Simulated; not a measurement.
# One shape, several levels: quartet [C2H4]+

Aim: a comparison of 6 runs (UHF/STO-3G, U-revPBE/STO-3G, UPBE/STO-3G, UMP2/STO-3G, UBCCD(T)/STO-3G, UCCSD(T)/STO-3G) of quartet [C2H4]+. 

Program for the calculation: unnamed code.

## Step 1: The molecule

The species is [C2H4]+ (6 atoms), meant as a quartet with charge +1. SMILES of the parent species: `[CH2][CH2+]`. The coordinates come from a GFN2-xTB relaxation. This is one conformer, not always the lowest. That shape belongs to the parent species and isn't relaxed for this state.

Bond lengths: C1–C2 1.307 Å, C1–H3 1.097 Å, C1–H4 1.098 Å, C2–H5 1.097 Å, C2–H6 1.097 Å. Angles: C1–C2–H5 125.0°, C1–C2–H6 125.1°, C2–C1–H3 125.1°, C2–C1–H4 125.0°, H5–C2–H6 109.9°, H3–C1–H4 109.9°.

## Step 2: The energy at UHF/STO-3G (run 1)

input.yaml reads:

```yaml
crystal:
  periodic: [false, false, false]
  atoms:
    - {symbol: C, position_ang: [-0.161720, -0.630520, -0.058830]}
    - {symbol: C, position_ang: [0.161070, 0.630500, 0.058990]}
    - {symbol: H, position_ang: [-1.053630, -1.096470, 0.377870]}
    - {symbol: H, position_ang: [0.421130, -1.380370, -0.609050]}
    - {symbol: H, position_ang: [0.716390, 1.210870, -0.688350]}
    - {symbol: H, position_ang: [-0.083230, 1.265990, 0.919370]}
basis:
  gaussian: {orbitals: STO-3G}
total_charge: 1
magnetization: {spin_polarized: true, initial_magnetization: 3}
hamiltonian: {xc: hf}
accuracy: high
```

Command:

```console
$ dft run input.yaml --threads 1 --pin off --max-ram 2610MiB --events-out events.jsonl --progress --plain --runs-dir runs
```

Log:

```text
Warning: RAYON_NUM_THREADS=1 ignored (pool sized by the plan → 1); use --threads N
Functional definition: HF
  name "HF"
  exchange = exact_x
  correlation = 0
231 factors; integrals over basis functions are off by at most 2.0e-8 eV
mean field evaluation 1: about -2081.4886 eV, gradient 7.1e0 eV
mean field evaluation 2: about -2081.5467 eV, gradient 7.1e0 eV
mean field evaluation 4: about -2081.9120 eV, gradient 2.9e-1 eV
mean field evaluation 8: about -2081.9132 eV, gradient 2.1e-7 eV
mean field evaluation 16: about -2081.5905 eV, gradient 1.4e0 eV
mean field evaluation 32: about -2081.9083 eV, gradient 3.0e-1 eV
mean field evaluation 64: about -2079.5517 eV, gradient 5.9e0 eV
mean field -2081.91324149 eV, -76.5089004534 hartree, gradient 2.4e-8 eV, S^2 3.754107; 0 other end points of the search recorded, 0 dependent functions left out
reference -2081.91324149 eV, -76.5089004534 hartree; 9, 6 occupied and 5, 8 virtual orbitals, 231 factors
Total energy: -2081.91324149 eV, -76.5089004534 hartree
```

It took 0.1 s on 1 thread of Arm Neoverse V1, shared host.

## Step 3: A single-point energy at U-revPBE/STO-3G (run 2)

in.yaml reads:

```yaml
crystal:
  periodic: [false, false, false]
  atoms:
    - {symbol: C, position_ang: [-0.161720, -0.630520, -0.058830]}
    - {symbol: C, position_ang: [0.161070, 0.630500, 0.058990]}
    - {symbol: H, position_ang: [-1.053630, -1.096470, 0.377870]}
    - {symbol: H, position_ang: [0.421130, -1.380370, -0.609050]}
    - {symbol: H, position_ang: [0.716390, 1.210870, -0.688350]}
    - {symbol: H, position_ang: [-0.083230, 1.265990, 0.919370]}
basis:
  gaussian:
    orbitals: STO-3G
total_charge: 1
hamiltonian:
  xc: {name: revPBE}
magnetization:
  spin_polarized: true
  initial_magnetization: 3
accuracy: high
```

Command:

```console
$ dft run in.yaml --threads 1 --pin off --max-ram 2610MiB --events-out events.jsonl --progress --plain --runs-dir runs
```

Log:

```text
Warning: RAYON_NUM_THREADS=1 ignored (pool sized by the plan → 1); use --threads N
Functional definition: revPBE
  name "revPBE"
  parameter kappa = 1.245
  parameter beta = 0.06672455060314922
  exchange = pbe_x(kappa = kappa, mu = beta*pi^2/3)
  correlation = pbe_c(beta = beta)
231 factors; integrals over basis functions are off by at most 2.0e-8 eV
mean field evaluation 1: about -2094.3618 eV, gradient 1.0e1 eV
mean field evaluation 2: about -2094.7419 eV, gradient 6.9e0 eV
mean field evaluation 4: about -2095.0746 eV, gradient 1.1e-1 eV
mean field evaluation 8: about -2095.0250 eV, gradient 7.4e-3 eV
mean field evaluation 16: about -2095.0250 eV, gradient 1.5e-7 eV
mean field -2095.02503782 eV, -76.9907500811 hartree, gradient 7.2e-8 eV, S^2 3.751776; 0 other end points of the search recorded, 0 dependent functions left out
reference -2095.02504036 eV, -76.9907501744 hartree; 9, 6 occupied and 5, 8 virtual orbitals, 231 factors
Total energy: -2095.02504036 eV, -76.9907501744 hartree
```

Wall time 1.4 s (1 thread of Arm Neoverse V1, shared host); peak memory 0.11 GiB.

Runs 3 to 5 aren't shown in full; the table further down has their settings and results.

## Step 4: A single-point energy at UCCSD(T)/STO-3G (run 6)

in.yaml, as its differences from that of step 3:

```diff
@@ -12,5 +12,4 @@
     orbitals: STO-3G
-total_charge: 1
-hamiltonian:
-  xc: {name: revPBE}
+scf:
+  omitted_lower_state_checks: [cluster_reference, increment]
 magnetization:
@@ -19 +18,5 @@
 accuracy: high
+correlation:
+  method: ccsd_t
+  frozen_orbitals: {C: 1, H: 0}
+total_charge: 1
```

Command:

```console
$ dft run in.yaml --threads 1 --pin off --max-ram 2610MiB --events-out events.jsonl --progress --plain --runs-dir runs
```

Log, shortened:

```text
Warning: RAYON_NUM_THREADS=1 ignored (pool sized by the plan → 1); use --threads N
Functional definition: HF
  name "HF"
[...]
231 factors; integrals over basis functions are off by at most 2.0e-8 eV
[...]
mean field -2081.91324149 eV, -76.5089004534 hartree, gradient 2.4e-8 eV, S^2 3.754107; 4 other end points of the search recorded, 0 dependent functions left out
2 core orbitals not correlated: weight in the atoms' cores, before any rotation towards them, 1.000 or more for the frozen orbitals, at most 0.000 for the correlated occupied ones
reference -2081.91324149 eV, -76.5089004534 hartree; 7, 4 occupied and 5, 8 virtual orbitals, 231 factors
second order -1.89777680 eV of doubles, -0.00000000 eV of singles
cycle   1  -2.40643389 eV  change   -5.3e-1 eV  update   5.8e-2
[...]
cycle  23  -2.74771070 eV  change    1.1e-9 eV  update   1.0e-9
perturbative correction -0.03082271 eV, -0.0011327136 hartree
WARN: these amplitudes may be one of several solutions (largest doubles amplitude 0.06, level shift 0.46 eV)
Total energy: -2084.69177490 eV, -76.6110096726 hartree
Checks for a lower state left out: cluster_reference, increment
```

Wall time 0.2 s (1 thread of Arm Neoverse V1, shared host).

## Step 5: All runs side by side

```
run            level  frozen core orbitals  energy (Eh)   ⟨S²⟩  wall time
  1       UHF/STO-3G                     –   -76.508900  3.754      0.1 s
  2  U-revPBE/STO-3G                     –   -76.990750  3.752      1.4 s
  3      UPBE/STO-3G                     –   -76.892517  3.752      1.4 s
  4      UMP2/STO-3G                     2   -76.578642  3.754      0.1 s
  5  UBCCD(T)/STO-3G                     2   -76.610998  3.754     0.24 s
  6  UCCSD(T)/STO-3G                     2   -76.611010  3.754      0.2 s
```

## Step 6: Summary of results

| quantity | value |
| --- | --- |
| run 6: total energy | -76.61101 Eh |
| run 6: correlation energy (2 core orbitals frozen) | -102.1 mEh |
| run 6: (T) correction | -1.13 mEh |
| run 6: ⟨S²⟩ of the reference determinant | 3.754 |
| run 6: T1 diagnostic | 0.007 |

**Reading.** Below the UHF energy at the same shape and in the same basis (STO-3G): UMP2 -69.7 mEh; UBCCD(T) -102.1 mEh; UCCSD(T) -102.1 mEh. Totals of different functionals can't be ranked against each other. In runs 1, 2, 3, 4, 5, 6 the basis is minimal, so the values are rough. All runs together took 3.4 s, the longest 1.4 s.
